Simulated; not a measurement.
Input (B3LYP-D3(BJ)/def2-TZVP):

Input:
```yaml
crystal:
  periodic: [false, false, false]
  atoms:
    - {symbol: C, position_ang: [1.04809481, -0.38305775, -0.07539583]}
    - {symbol: C, position_ang: [-0.09633800, 0.59637364, -0.07638433]}
    - {symbol: O, position_ang: [-1.36753084, -0.18173606, -0.14349248]}
    - {symbol: H, position_ang: [-2.15397212, 0.38645503, -0.00309195]}
    - {symbol: H, position_ang: [-0.10121307, 1.22061757, 0.81908083]}
    - {symbol: H, position_ang: [-0.09470840, 1.21993795, -0.97147444]}
    - {symbol: H, position_ang: [1.98499794, 0.16643168, -0.10307033]}
    - {symbol: H, position_ang: [1.05105131, -0.99552479, 0.82367571]}
    - {symbol: H, position_ang: [1.01260100, -1.02350321, -0.95279269]}
    - {symbol: H, position_ang: [-1.33304838, -0.91427555, 0.51121958]}
basis:
  gaussian:
    orbitals: def2-TZVP
hamiltonian:
  xc: b3lyp
  dispersion: d3bj
total_charge: 1
relax: {f_tol: 0.002, max_steps: 150}
```

Output:

```
WARN dft: RAYON_NUM_THREADS=4 ignored (pool sized by the plan → 4); use --threads N
Functional definition: B3LYP
integrals: 0.04 GiB planned
819 factors; their error is unknown
mean field: 0.45 GiB planned
mean field evaluation 1: about -4213.7504 eV, gradient 8.9e1 eV
mean field evaluation 2: about -4203.3357 eV, gradient 1.1e2 eV
mean field evaluation 4: about -4228.9585 eV, gradient 7.0e0 eV
mean field evaluation 8: about -4229.0497 eV, gradient 6.3e-2 eV
mean field evaluation 16: about -4229.0308 eV, gradient 1.5e-5 eV
mean field -4229.03077113 eV, -155.4140142990 hartree, gradient 1.5e-5 eV, S^2 0.000000; 0 other end points of the search recorded, 0 dependent functions left out
the calculation of the forces begins
reference -4229.03097978 eV, -155.4140219667 hartree; 13, 13 occupied and 122, 122 virtual orbitals, 819 factors
relax step   1: F+E_penalty+E_count = -4229.25486090 eV  Δ(F+E_penalty+E_count) = +0.000e0 eV  max|allowed force component| = 1.581e0 eV/Å  Δτ_max = 0.0000 Å  (26 SCF iters, accepted)
these checks for a lower state are left out or cut short: starts, cluster_reference, orbital_swaps, neighbouring_geometries, increment
integrals: 0.04 GiB planned
819 factors; their error is unknown
mean field: 0.45 GiB planned
mean field -4229.07905122 eV, -155.4157885595 hartree, gradient 1.1e-5 eV, S^2 0.000000; 0 other end points of the search recorded, 0 dependent functions left out
the calculation of the forces begins
reference -4229.07926029 eV, -155.4157962428 hartree; 13, 13 occupied and 122, 122 virtual orbitals, 819 factors
relax step   2: F+E_penalty+E_count = -4229.30231024 eV  Δ(F+E_penalty+E_count) = -4.745e-2 eV  max|allowed force component| = 8.801e-1 eV/Å  Δτ_max = 0.0275 Å  (30 SCF iters, accepted)
these checks for a lower state are left out or cut short: starts, cluster_reference, orbital_swaps, neighbouring_geometries, increment
integrals: 0.04 GiB planned
819 factors; their error is unknown
mean field: 0.44 GiB planned
mean field -4229.10423385 eV, -155.4167140040 hartree, gradient 1.2e-5 eV, S^2 0.000000; 0 other end points of the search recorded, 0 dependent functions left out
the calculation of the forces begins
reference -4229.10444340 eV, -155.4167217049 hartree; 13, 13 occupied and 122, 122 virtual orbitals, 819 factors
relax step   3: F+E_penalty+E_count = -4229.32556612 eV  Δ(F+E_penalty+E_count) = -2.326e-2 eV  max|allowed force component| = 1.893e-1 eV/Å  Δτ_max = 0.0711 Å  (30 SCF iters, accepted)
these checks for a lower state are left out or cut short: starts, cluster_reference, orbital_swaps, neighbouring_geometries, increment
integrals: 0.04 GiB planned
819 factors; their error is unknown
mean field: 0.44 GiB planned
mean field evaluation 32: about -4229.1239 eV, gradient 1.1e0 eV
mean field -4229.10695590 eV, -155.4168140376 hartree, gradient 1.1e-5 eV, S^2 0.000000; 0 other end points of the search recorded, 0 dependent functions left out
the calculation of the forces begins
reference -4229.10716540 eV, -155.4168217366 hartree; 13, 13 occupied and 122, 122 virtual orbitals, 819 factors
relax step   4: F+E_penalty+E_count = -4229.32881419 eV  Δ(F+E_penalty+E_count) = -3.248e-3 eV  max|allowed force component| = 5.760e-2 eV/Å  Δτ_max = 0.0162 Å  (30 SCF iters, accepted)
these checks for a lower state are left out or cut short: starts, cluster_reference, orbital_swaps, neighbouring_geometries, increment
integrals: 0.04 GiB planned
819 factors; their error is unknown
mean field: 0.44 GiB planned
mean field -4229.10782015 eV, -155.4168457982 hartree, gradient 1.1e-5 eV, S^2 0.000000; 0 other end points of the search recorded, 0 dependent functions left out
the calculation of the forces begins
reference -4229.10802985 eV, -155.4168535044 hartree; 13, 13 occupied and 122, 122 virtual orbitals, 819 factors
relax step   5: F+E_penalty+E_count = -4229.32947648 eV  Δ(F+E_penalty+E_count) = -6.623e-4 eV  max|allowed force component| = 5.158e-2 eV/Å  Δτ_max = 0.0380 Å  (29 SCF iters, accepted)
these checks for a lower state are left out or cut short: starts, cluster_reference, orbital_swaps, neighbouring_geometries, increment
integrals: 0.04 GiB planned
819 factors; their error is unknown
mean field: 0.44 GiB planned
mean field -4229.10795533 eV, -155.4168507662 hartree, gradient 1.1e-5 eV, S^2 0.000000; 0 other end points of the search recorded, 0 dependent functions left out
the calculation of the forces begins
reference -4229.10816503 eV, -155.4168584725 hartree; 13, 13 occupied and 122, 122 virtual orbitals, 819 factors
relax step   6: F+E_penalty+E_count = -4229.32959637 eV  Δ(F+E_penalty+E_count) = -1.199e-4 eV  max|allowed force component| = 1.592e-2 eV/Å  Δτ_max = 0.0049 Å  (31 SCF iters, accepted)
these checks for a lower state are left out or cut short: starts, cluster_reference, orbital_swaps, neighbouring_geometries, increment
integrals: 0.04 GiB planned
819 factors; their error is unknown
mean field: 0.44 GiB planned
mean field -4229.10798642 eV, -155.4168519086 hartree, gradient 1.1e-5 eV, S^2 0.000000; 0 other end points of the search recorded, 0 dependent functions left out
the calculation of the forces begins
reference -4229.10819616 eV, -155.4168596164 hartree; 13, 13 occupied and 122, 122 virtual orbitals, 819 factors
relax step   7: F+E_penalty+E_count = -4229.32960814 eV  Δ(F+E_penalty+E_count) = -1.178e-5 eV  max|allowed force component| = 5.442e-3 eV/Å  Δτ_max = 0.0027 Å  (31 SCF iters, accepted)
these checks for a lower state are left out or cut short: starts, cluster_reference, orbital_swaps, neighbouring_geometries, increment
integrals: 0.04 GiB planned
819 factors; their error is unknown
mean field: 0.44 GiB planned
mean field evaluation 64: about -4229.1080 eV, gradient 7.2e-3 eV
mean field -4229.10798893 eV, -155.4168520008 hartree, gradient 1.1e-5 eV, S^2 0.000000; 0 other end points of the search recorded, 0 dependent functions left out
the calculation of the forces begins
reference -4229.10819867 eV, -155.4168597088 hartree; 13, 13 occupied and 122, 122 virtual orbitals, 819 factors
relax step   8: F+E_penalty+E_count = -4229.32960946 eV  Δ(F+E_penalty+E_count) = -1.314e-6 eV  max|allowed force component| = 3.327e-4 eV/Å  Δτ_max = 0.0011 Å  (31 SCF iters, accepted)
integrals: 0.04 GiB planned
819 factors; their error is unknown
mean field: 0.44 GiB planned
mean field -4229.10798893 eV, -155.4168520008 hartree, gradient 1.1e-5 eV, S^2 0.000000; 1 other end points of the search recorded, 0 dependent functions left out
the calculation of the forces begins
reference -4229.10819867 eV, -155.4168597088 hartree; 13, 13 occupied and 122, 122 virtual orbitals, 819 factors
Total energy: -4229.32981920 eV, -155.4250041129 hartree
Atom 0 at     1.072156    -0.388721    -0.086861 Å, force     0.000201     0.000215    -0.000023 eV/Å
Atom 1 at    -0.037701     0.610154    -0.067847 Å, force    -0.000021     0.000333    -0.000221 eV/Å
Atom 2 at    -1.384867    -0.186097    -0.105569 Å, force     0.000264     0.000133    -0.000055 eV/Å
Atom 3 at    -2.186400     0.369185    -0.069672 Å, force    -0.000070    -0.000063    -0.000063 eV/Å
Atom 4 at    -0.095597     1.216539     0.832401 Å, force    -0.000211    -0.000183    -0.000106 eV/Å
Atom 5 at    -0.120113     1.210931    -0.968715 Å, force    -0.000119     0.000004     0.000034 eV/Å
Atom 6 at     2.008494     0.175440    -0.099715 Å, force     0.000251    -0.000063     0.000150 eV/Å
Atom 7 at     1.085819    -1.010141     0.810278 Å, force     0.000158    -0.000316     0.000049 eV/Å
Atom 8 at     1.043752    -1.011367    -0.980007 Å, force    -0.000238    -0.000022    -0.000043 eV/Å
Atom 9 at    -1.435610    -0.894205     0.563982 Å, force    -0.000216    -0.000037     0.000279 eV/Å
Dipole moment:    -0.626507     0.092928     0.246717 e Å
```
